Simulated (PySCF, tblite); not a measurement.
# AlH₃− (doublet): changes of charge, EPR parameters, electronic excitations, NMR shifts


Computed with tblite 0.8.0 and PySCF 2.14.0 and routines of our own; the level stands in each step. Atoms count from 0.

1 further run of the same task is left out (for a known fault of the program).

## 1. The starting structure

4 atoms, charge -1, multiplicity 2; geometry from: start built from the parent or by distance geometry.

## 2. Relaxing the molecule with GFN2-xTB

Job settings and geometry (Å):

```
{"job": {"kind": "relax", "xc": "GFN2-xTB", "basis": "xTB"}, "charge": -1, "multiplicity": 2}
Al     0.024900    -0.025100     0.390500
H     -0.939900    -1.175300    -0.157300
H     -0.562700     1.364900    -0.123800
H      1.498200    -0.155000    -0.155100
```

Command:

```sh
$ OMP_NUM_THREADS=1 python redox_run.py task.json out
```

One launch serves the whole session: the jobs run in the order shown.

The log of the run:

```text
step      E/eV     max force
  0     -73.81595    2.063
  1     -73.89415    1.741
  2     -74.05420    0.239
  3     -74.05794    0.081
  4     -74.05816    0.075
  5     -74.05910    0.071
  6     -74.05976    0.070
  7     -74.06016    0.053
  8     -74.06030    0.048
  9     -74.06042    0.040
 10     -74.06058    0.037
 11     -74.06071    0.038
 12     -74.06079    0.035
 13     -74.06086    0.035
 14     -74.06095    0.036
 15     -74.06105    0.031
 16     -74.06112    0.017
 17     -74.06113    0.004
```

Step by step:

| step | energy from step 0 (eV) | largest force (eV/Å) |
| --- | --- | --- |
| 0 | 0.0000 | 2.0632 |
| 1 | -0.0782 | 1.7412 |
| 2 | -0.2382 | 0.2392 |
| 3 | -0.2420 | 0.0807 |
| 4 | -0.2422 | 0.0752 |
| 5 | -0.2431 | 0.0705 |
| 6 | -0.2438 | 0.0698 |
| 7 | -0.2442 | 0.0534 |
| 8 | -0.2443 | 0.0480 |
| 9 | -0.2445 | 0.0399 |
| 10 | -0.2446 | 0.0375 |
| 11 | -0.2448 | 0.0375 |
| 12 | -0.2448 | 0.0355 |
| 13 | -0.2449 | 0.0348 |
| 14 | -0.2450 | 0.0355 |
| 15 | -0.2451 | 0.0309 |
| 16 | -0.2452 | 0.0171 |
| 17 | -0.2452 | 0.0042 |

Distances of close pairs at the start and the end, largest changes first:

```
  bond  before (Å)  after (Å)  change (Å)
Al0–H3       1.576      1.683      +0.107
Al0–H2       1.594      1.683      +0.089
Al0–H1       1.598      1.683      +0.085
```

The end geometry stands in the next job.

## 3. Infrared spectrum with GFN2-xTB

Job settings and geometry (Å):

```
{"job": {"kind": "ir", "xc": "GFN2-xTB", "basis": "xTB"}, "charge": -1, "multiplicity": 2}
Al     0.010059    -0.008552     0.560016
H     -0.907361    -1.186305    -0.217193
H     -0.573731     1.391098    -0.169665
H      1.491500    -0.186695    -0.218865
```

The log of the run:

```text
mode    cm-1     km/mol
  1     527.7     53.83
  2     528.4     53.91
  3     871.3    572.00
  4    1075.7   1173.51
  5    1076.4   1173.47
  6    1146.5    267.37
ZPE 31.258  H(298)-E 42.602  G(298)-E -24.230 kJ/mol  S 224.16 J/(mol K)
```

The strongest bands and the atoms that carry them (share of the mass-weighted mode):

```
cm⁻¹  km/mol                      atoms
 528    53.8  H2 53 %, H3 24 %, H1 21 %
 528    53.9  H1 44 %, H3 42 %, H2 12 %
 871   572.0  H1 31 %, H3 31 %, H2 31 %
1076  1173.5           H3 53 %, H1 40 %
1076  1173.5  H2 61 %, H1 23 %, H3 10 %
1146   267.4  H2 33 %, H1 32 %, H3 32 %
```

## 4. Optimising the geometry at PBE0-D3(BJ)/def2-SVP

Job settings and geometry (Å):

```
{"job": {"xc": "PBE0", "basis": "def2-SVP", "d3": "d3bj", "grid": 1, "kind": "geom"}, "charge": -1, "multiplicity": 2}
Al     0.010059    -0.008552     0.560016
H     -0.907361    -1.186305    -0.217193
H     -0.573731     1.391098    -0.169665
H      1.491500    -0.186695    -0.218865
```

The log of the run:

```text
step   0  E = -243.99574815  max force = 0.027915
step   1  E = -244.00110443  max force = 0.011241
step   2  E = -244.00194642  max force = 0.003260
step   3  E = -244.00206493  max force = 0.000610
step   4  E = -244.00207633  max force = 0.000215
optimisation converged
```

It took 3 s on 1 thread of Arm Neoverse N1, shared host.

The steps of the relaxation:

| step | energy from step 0 (eV) | largest force component (eV/Å) |
| --- | --- | --- |
| 0 | 0.0000 | 1.4354 |
| 1 | -0.1458 | 0.5780 |
| 2 | -0.1687 | 0.1676 |
| 3 | -0.1719 | 0.0314 |
| 4 | -0.1722 | 0.0111 |

Distances of close pairs at the start and the end, largest changes first:

```
  bond  before (Å)  after (Å)  change (Å)
Al0–H1       1.683      1.646      -0.038
Al0–H2       1.683      1.646      -0.037
Al0–H3       1.683      1.646      -0.037
```

The end geometry stands in the next job.

| at the end point | value |
| --- | --- |
| point group (found at 0.08 Å tolerance) | C3v |
| rotational constants (GHz, main isotopes) | 114.9, 114.7, 68.113 |
| ⟨S²⟩ | 0.752 |

## 5. Harmonic vibrations (AlH3− (doublet)): PBE0-D3(BJ)/def2-SVP

Job settings and geometry (Å):

```
{"job": {"xc": "PBE0", "basis": "def2-SVP", "d3": "d3bj", "grid": 2, "kind": "hessian"}, "charge": -1, "multiplicity": 2}
Al     0.095151    -0.002978     0.355975
H     -0.946783    -1.244443     0.071277
H     -0.613688     1.446271     0.030911
H      1.486004    -0.189410    -0.504401
```

The log of the run:

```text
coarse grid: 3488 points
cycle   1  E = -243.9487141420  dE = -2.946e-01  |g| = 1.230e-01  |ddm| = 1.193e+00
cycle   2  E = -243.9660661155  dE = -1.735e-02  |g| = 4.017e-02  |ddm| = 4.797e-01
cycle   3  E = -243.9677965259  dE = -1.730e-03  |g| = 5.729e-03  |ddm| = 9.525e-02
cycle   4  E = -243.9678338249  dE = -3.730e-05  |g| = 1.369e-03  |ddm| = 2.176e-02
cycle   5  E = -243.9678368955  dE = -3.071e-06  |g| = 3.926e-04  |ddm| = 5.491e-03
final grid: 28008 points
cycle   6  E = -244.0020721851  dE = -1.833e-06  |g| = 3.543e-04  |ddm| = 4.342e-03
cycle   7  E = -244.0020723323  dE = -1.471e-07  |g| = 1.760e-04  |ddm| = 1.309e-03
cycle   8  E = -244.0020723667  dE = -3.446e-08  |g| = 3.990e-05  |ddm| = 4.292e-04
cycle   9  E = -244.0020723710  dE = -4.281e-09  |g| = 9.065e-06  |ddm| = 2.119e-04
cycle  10  E = -244.0020723712  dE = -2.013e-10  |g| = 1.695e-06  |ddm| = 4.237e-05
cycle  11  E = -244.0020723712  dE = -8.413e-12  |g| = 5.139e-07  |ddm| = 1.650e-05
converged SCF energy = -244.0020723712

mode    cm-1
  1     645.1
  2     752.3
  3     752.8
  4    1675.5
  5    1676.3
  6    1703.4
ZPE 43.098  H(298)-E 53.880  G(298)-E -11.958 kJ/mol  S 220.82 J/(mol K)
```

It took 8.8 s on 1 thread of Arm Neoverse N1, shared host.

Zero-point energy 43.10 kJ/mol (xTB gave 31.26).

## 6. Single point (AlH3− (doublet)): M06-2X/ma-def2-TZVP

Geometry: PBE0-D3(BJ)/def2-SVP.

Job settings and geometry (Å):

```
{"job": {"kind": "sp", "xc": "M06-2X", "basis": "ma-def2-TZVP", "grid": 3}, "charge": -1, "multiplicity": 2}
Al     0.095151    -0.002978     0.355975
H     -0.946783    -1.244443     0.071277
H     -0.613688     1.446271     0.030911
H      1.486004    -0.189410    -0.504401
```

The log of the run:

```text
coarse grid: 13768 points
cycle   1  E = -244.1610561174  dE = -3.190e-01  |g| = 1.123e-01  |ddm| = 1.006e+00
cycle   2  E = -244.1790973867  dE = -1.804e-02  |g| = 3.767e-02  |ddm| = 4.078e-01
cycle   3  E = -244.1805594095  dE = -1.462e-03  |g| = 1.072e-02  |ddm| = 1.170e-01
cycle   4  E = -244.1806820063  dE = -1.226e-04  |g| = 3.555e-03  |ddm| = 3.766e-02
cycle   5  E = -244.1807043657  dE = -2.236e-05  |g| = 9.853e-04  |ddm| = 2.058e-02
cycle   6  E = -244.1807094949  dE = -5.129e-06  |g| = 3.427e-04  |ddm| = 1.160e-02
final grid: 48608 points
cycle   7  E = -244.1802625876  dE = -1.649e-06  |g| = 5.907e-04  |ddm| = 4.265e-03
cycle   8  E = -244.1802628130  dE = -2.254e-07  |g| = 2.710e-04  |ddm| = 1.850e-03
cycle   9  E = -244.1802628651  dE = -5.209e-08  |g| = 6.880e-05  |ddm| = 6.984e-04
cycle  10  E = -244.1802628993  dE = -3.418e-08  |g| = 2.174e-05  |ddm| = 1.031e-03
cycle  11  E = -244.1802629027  dE = -3.400e-09  |g| = 5.582e-06  |ddm| = 3.693e-04
converged SCF energy = -244.1802629027
```

It took 3.4 s on 1 thread of Arm Neoverse N1, shared host.

## 7. Single point (AlH3): M06-2X/ma-def2-TZVP

Geometry: PBE0-D3(BJ)/def2-SVP, that of another charge or spin state.

Job settings and geometry (Å):

```
{"job": {"kind": "sp", "xc": "M06-2X", "basis": "ma-def2-TZVP", "grid": 3}, "charge": 0, "multiplicity": 1}
Al     0.095151    -0.002978     0.355975
H     -0.946783    -1.244443     0.071277
H     -0.613688     1.446271     0.030911
H      1.486004    -0.189410    -0.504401
```

The log of the run:

```text
coarse grid: 13768 points
cycle   1  E = -244.1339307264  dE = -2.919e-01  |g| = 1.593e-01  |ddm| = 1.297e+00
cycle   2  E = -244.1426252118  dE = -8.694e-03  |g| = 7.012e-02  |ddm| = 2.410e-01
cycle   3  E = -244.1438705727  dE = -1.245e-03  |g| = 9.123e-03  |ddm| = 7.227e-02
cycle   4  E = -244.1438948738  dE = -2.430e-05  |g| = 2.247e-03  |ddm| = 1.385e-02
cycle   5  E = -244.1438968130  dE = -1.939e-06  |g| = 2.856e-04  |ddm| = 2.675e-03
final grid: 48608 points
cycle   6  E = -244.1434320168  dE = -1.465e-06  |g| = 5.378e-04  |ddm| = 2.757e-03
cycle   7  E = -244.1434320612  dE = -4.440e-08  |g| = 1.697e-04  |ddm| = 4.249e-04
cycle   8  E = -244.1434320651  dE = -3.840e-09  |g| = 2.958e-05  |ddm| = 8.276e-05
converged SCF energy = -244.1434320651
```

Wall time 1.4 s (1 thread of Arm Neoverse N1, shared host).

## 8. Geometry optimisation with GFN2-xTB

This step treats AlH3, `[AlH3]`.

Job settings and geometry (Å):

```
{"job": {"kind": "relax", "xc": "GFN2-xTB", "basis": "xTB"}, "charge": 0, "multiplicity": 1}
Al     0.111400    -0.009100     0.350700
H     -0.957500    -1.235800     0.048300
H     -0.596200     1.438700     0.034100
H      1.483500    -0.174800    -0.525000
```

The log of the run:

```text
step      E/eV     max force
  0     -69.62347    3.004
  1     -69.79458    2.685
  2     -70.30399    1.072
  3     -70.39417    0.473
  4     -70.40331    0.374
  5     -70.41435    0.183
  6     -70.41737    0.096
  7     -70.41805    0.050
  8     -70.41811    0.025
  9     -70.41814    0.013
 10     -70.41815    0.014
 11     -70.41816    0.017
 12     -70.41818    0.017
 13     -70.41820    0.009
```

Along the way:

```csv
step,energy from step 0 (eV),largest force (eV/Å)
0,0.0000,3.0044
1,-0.1711,2.6851
2,-0.6805,1.0724
3,-0.7707,0.4726
4,-0.7798,0.3744
5,-0.7909,0.1827
6,-0.7939,0.0956
7,-0.7946,0.0501
8,-0.7946,0.0253
9,-0.7947,0.0132
10,-0.7947,0.0143
11,-0.7947,0.0170
12,-0.7947,0.0171
13,-0.7947,0.0093
```

Distances of close pairs at the start and the end, largest changes first:

| bond | before (Å) | after (Å) | change (Å) |
| --- | --- | --- | --- |
| Al0–H1 | 1.655 | 1.553 | -0.102 |
| Al0–H2 | 1.642 | 1.553 | -0.089 |
| Al0–H3 | 1.636 | 1.553 | -0.083 |

The end geometry stands in the next job.

## 9. Vibrational analysis with GFN2-xTB

Job settings and geometry (Å):

```
{"job": {"kind": "ir", "xc": "GFN2-xTB", "basis": "xTB"}, "charge": 0, "multiplicity": 1}
Al     0.009921     0.004618    -0.023357
H     -0.907854    -1.232477     0.170845
H     -0.565797     1.435171     0.159082
H      1.504882    -0.188327    -0.398516
```

The log of the run:

```text
mode    cm-1     km/mol
  1     765.1    226.62
  2     765.7    226.46
  3     767.5    227.43
  4    1734.5      1.29
  5    1762.7    390.16
  6    1765.1    390.49
ZPE 45.223  H(298)-E 55.851  G(298)-E -5.848 kJ/mol  S 206.94 J/(mol K)
```

The strongest bands and the atoms that carry them (share of the mass-weighted mode):

| cm⁻¹ | km/mol | atoms |
| --- | --- | --- |
| 765 | 226.6 | H1 61 %, H2 27 % |
| 766 | 226.5 | H3 56 %, H2 37 % |
| 768 | 227.4 | H3 30 %, H1 30 %, H2 30 %, Al0 10 % |
| 1734 | 1.3 | H3 38 %, H2 32 %, H1 30 % |
| 1763 | 390.2 | H3 56 %, H2 30 % |
| 1765 | 390.5 | H1 58 %, H2 35 % |

## 10. Optimising the geometry at PBE0-D3(BJ)/def2-SVP

This step treats AlH3, `[AlH3]`.

Job settings and geometry (Å):

```
{"job": {"xc": "PBE0", "basis": "def2-SVP", "d3": "d3bj", "grid": 1, "kind": "geom"}, "charge": 0, "multiplicity": 1}
Al     0.009921     0.004618    -0.023357
H     -0.907854    -1.232477     0.170845
H     -0.565797     1.435171     0.159082
H      1.504882    -0.188327    -0.398516
```

The log of the run:

```text
step   0  E = -243.99197087  max force = 0.010302
step   1  E = -243.99297093  max force = 0.003172
step   2  E = -243.99309056  max force = 0.000232
step   3  E = -243.99309168  max force = 0.000024
optimisation converged
```

Run time: 1.3 s. Hardware: 1 thread of Arm Neoverse N1, shared host.

The steps of the relaxation:

| step | energy from step 0 (eV) | largest force component (eV/Å) |
| --- | --- | --- |
| 0 | 0.0000 | 0.5298 |
| 1 | -0.0272 | 0.1631 |
| 2 | -0.0305 | 0.0119 |
| 3 | -0.0305 | 0.0012 |

Distances of close pairs at the start and the end, largest changes first:

| bond | before (Å) | after (Å) | change (Å) |
| --- | --- | --- | --- |
| Al0–H1 | 1.553 | 1.590 | +0.038 |
| Al0–H2 | 1.553 | 1.590 | +0.037 |
| Al0–H3 | 1.553 | 1.590 | +0.037 |

The next job starts from the end point, and lists it.

```
                         at the end point                 value
  point group (found at 0.08 Å tolerance)                   D3h
rotational constants (GHz, main isotopes)  132.2, 132.2, 66.096
                        dipole moment (D)                  0.00
```

## 11. Harmonic vibrations (AlH₃, [AlH3]): PBE0-D3(BJ)/def2-SVP

Job settings and geometry (Å):

```
{"job": {"xc": "PBE0", "basis": "def2-SVP", "d3": "d3bj", "grid": 2, "kind": "hessian"}, "charge": 0, "multiplicity": 1}
Al     0.009790     0.004695    -0.022872
H     -0.925714    -1.264834     0.181922
H     -0.585972     1.468580     0.153555
H      1.541354    -0.189963    -0.404108
```

The log of the run:

```text
coarse grid: 3488 points
cycle   1  E = -243.9529786015  dE = -2.694e-01  |g| = 1.273e-01  |ddm| = 1.597e+00
cycle   2  E = -243.9585475006  dE = -5.569e-03  |g| = 3.901e-02  |ddm| = 2.248e-01
cycle   3  E = -243.9591798469  dE = -6.323e-04  |g| = 4.756e-03  |ddm| = 8.113e-02
cycle   4  E = -243.9591883573  dE = -8.510e-06  |g| = 4.192e-04  |ddm| = 8.418e-03
final grid: 28008 points
cycle   5  E = -243.9930873588  dE = -6.933e-07  |g| = 1.473e-04  |ddm| = 2.459e-03
cycle   6  E = -243.9930873671  dE = -8.327e-09  |g| = 4.333e-05  |ddm| = 4.035e-04
cycle   7  E = -243.9930873680  dE = -8.957e-10  |g| = 8.964e-06  |ddm| = 9.982e-05
cycle   8  E = -243.9930873680  dE = -2.973e-11  |g| = 5.449e-07  |ddm| = 1.814e-05
converged SCF energy = -243.9930873680

mode    cm-1
  1     707.6
  2     790.0
  3     790.1
  4    1933.3
  5    1941.4
  6    1941.5
ZPE 48.472  H(298)-E 59.108  G(298)-E -2.782 kJ/mol  S 207.58 J/(mol K)
```

Run time: 4.3 s. Hardware: 1 thread of Arm Neoverse N1, shared host.

Zero-point energy 48.47 kJ/mol (xTB gave 45.22).

## 12. Single point (AlH₃− (doublet)): M06-2X/ma-def2-TZVP

Geometry: PBE0-D3(BJ)/def2-SVP, that of another charge or spin state.

Job settings and geometry (Å):

```
{"job": {"kind": "sp", "xc": "M06-2X", "basis": "ma-def2-TZVP", "grid": 3}, "charge": -1, "multiplicity": 2}
Al     0.009790     0.004695    -0.022872
H     -0.925714    -1.264834     0.181922
H     -0.585972     1.468580     0.153555
H      1.541354    -0.189963    -0.404108
```

The log of the run:

```text
coarse grid: 13768 points
cycle   1  E = -244.1589364640  dE = -2.818e-01  |g| = 1.053e-01  |ddm| = 1.008e+00
cycle   2  E = -244.1755593244  dE = -1.662e-02  |g| = 4.178e-02  |ddm| = 3.692e-01
cycle   3  E = -244.1772586183  dE = -1.699e-03  |g| = 1.131e-02  |ddm| = 8.492e-02
cycle   4  E = -244.1774255402  dE = -1.669e-04  |g| = 4.328e-03  |ddm| = 3.320e-02
cycle   5  E = -244.1774707928  dE = -4.525e-05  |g| = 1.432e-03  |ddm| = 2.148e-02
cycle   6  E = -244.1774825593  dE = -1.177e-05  |g| = 3.984e-04  |ddm| = 1.452e-02
cycle   7  E = -244.1774837753  dE = -1.216e-06  |g| = 1.513e-04  |ddm| = 4.871e-03
final grid: 48608 points
cycle   8  E = -244.1770238367  dE = -1.146e-06  |g| = 3.789e-04  |ddm| = 1.918e-03
cycle   9  E = -244.1770238850  dE = -4.826e-08  |g| = 1.245e-04  |ddm| = 6.020e-04
cycle  10  E = -244.1770238932  dE = -8.178e-09  |g| = 2.611e-05  |ddm| = 2.683e-04
converged SCF energy = -244.1770238932
```

Wall time 2.8 s (1 thread of Arm Neoverse N1, shared host).

## 13. Single point (AlH₃, [AlH3]): M06-2X/ma-def2-TZVP

Geometry: PBE0-D3(BJ)/def2-SVP.

Job settings and geometry (Å):

```
{"job": {"kind": "sp", "xc": "M06-2X", "basis": "ma-def2-TZVP", "grid": 3}, "charge": 0, "multiplicity": 1}
Al     0.009790     0.004695    -0.022872
H     -0.925714    -1.264834     0.181922
H     -0.585972     1.468580     0.153555
H      1.541354    -0.189963    -0.404108
```

The log of the run:

```text
coarse grid: 13768 points
cycle   1  E = -244.1645379755  dE = -2.874e-01  |g| = 1.240e-01  |ddm| = 1.282e+00
cycle   2  E = -244.1694182861  dE = -4.880e-03  |g| = 4.661e-02  |ddm| = 1.860e-01
cycle   3  E = -244.1697330275  dE = -3.147e-04  |g| = 1.016e-02  |ddm| = 4.669e-02
cycle   4  E = -244.1697542900  dE = -2.126e-05  |g| = 1.512e-03  |ddm| = 1.239e-02
cycle   5  E = -244.1697551436  dE = -8.536e-07  |g| = 1.910e-04  |ddm| = 2.113e-03
final grid: 48608 points
cycle   6  E = -244.1692403648  dE = -1.496e-06  |g| = 4.014e-04  |ddm| = 2.718e-03
cycle   7  E = -244.1692403973  dE = -3.259e-08  |g| = 7.681e-05  |ddm| = 4.615e-04
cycle   8  E = -244.1692403990  dE = -1.696e-09  |g| = 1.721e-05  |ddm| = 8.763e-05
converged SCF energy = -244.1692403990
```

Wall time 1.4 s (1 thread of Arm Neoverse N1, shared host).

## 14. Single point (AlH3− (doublet)): M06-2X/ma-def2-TZVP in acetonitrile

Geometry: PBE0-D3(BJ)/def2-SVP.

Job settings and geometry (Å):

```
{"job": {"kind": "sp", "xc": "M06-2X", "basis": "ma-def2-TZVP", "grid": 3, "solvent": "acetonitrile"}, "charge": -1, "multiplicity": 2}
Al     0.095151    -0.002978     0.355975
H     -0.946783    -1.244443     0.071277
H     -0.613688     1.446271     0.030911
H      1.486004    -0.189410    -0.504401
```

The log of the run:

```text
final grid: 48608 points
cycle   1  E = -244.2635572744  dE = -1.590e-02  |g| = 4.892e-02  |ddm| = 3.474e-01
cycle   2  E = -244.2652227715  dE = -1.665e-03  |g| = 2.684e-02  |ddm| = 1.282e-01
cycle   3  E = -244.2654919877  dE = -2.692e-04  |g| = 4.595e-03  |ddm| = 3.048e-02
cycle   4  E = -244.2655614111  dE = -6.942e-05  |g| = 1.612e-03  |ddm| = 2.571e-02
cycle   5  E = -244.2655716797  dE = -1.027e-05  |g| = 3.467e-04  |ddm| = 1.329e-02
cycle   6  E = -244.2655720260  dE = -3.463e-07  |g| = 1.408e-04  |ddm| = 1.991e-03
cycle   7  E = -244.2655720725  dE = -4.653e-08  |g| = 4.112e-05  |ddm| = 7.379e-04
cycle   8  E = -244.2655720773  dE = -4.760e-09  |g| = 1.108e-05  |ddm| = 2.601e-04
converged SCF energy = -244.2655720773
```

Wall time 3.7 s (1 thread of Arm Neoverse N1, shared host).

(Continued in part 2 of 4.)
